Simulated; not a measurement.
Program: an electronic-structure code.

Input:

```yaml
crystal:
  periodic: [false, false, false]
  atoms:
    - { symbol: "N", position_ang: [-1.098875, 1.067047, -0.29429] }
    - { symbol: C, position_ang: [0.070448, 0.700428, 0.08797] }
    - { symbol: C, position_ang: [0.583017, -0.698432, 0.129331] }
    - { symbol: S, position_ang: [-0.282715, -2.012711, -0.315087] }
    - { symbol: H, position_ang: [-1.622309, 0.203243, -0.570198] }
    - { symbol: H, position_ang: [0.784991, 1.482332, 0.424236] }
    - { symbol: H, position_ang: [1.626643, -0.810006, 0.492338] }
basis:
  gaussian: { orbitals: def2-SVP }
hamiltonian:
  xc: pbe
  dispersion: d4
md:
  timestep: 3.0
  n_steps: 25
  ensemble: nve
  temperature: 200.0
  initial_velocities: maxwell_boltzmann
  seed: 82211
  temperature_schedule: [{ n_steps: 10, end_temperature: 100.0 }]
scf:
  lower_state_search: "off"
```

Command:

```bash
$ dft run input.yaml --threads 1 --pin off --max-ram 2048MiB --backend cpu --events-out ev --progress --plain --runs-dir out
```

Problem. Does this input run?

Solution. The program refused the input.

```
Error: invalid value for `md.temperature_schedule`: only applies to ensemble: nvt_langevin, nvt_nose_hoover or npt_langevin, whose set-point it moves — drop it or switch ensemble
```

The PBE-D4/def2-SVP dynamics run behind this (7 atoms in its input) lasted 0.03 s of wall time on one thread of Arm Neoverse V2. The host was shared, and the program was a development build.
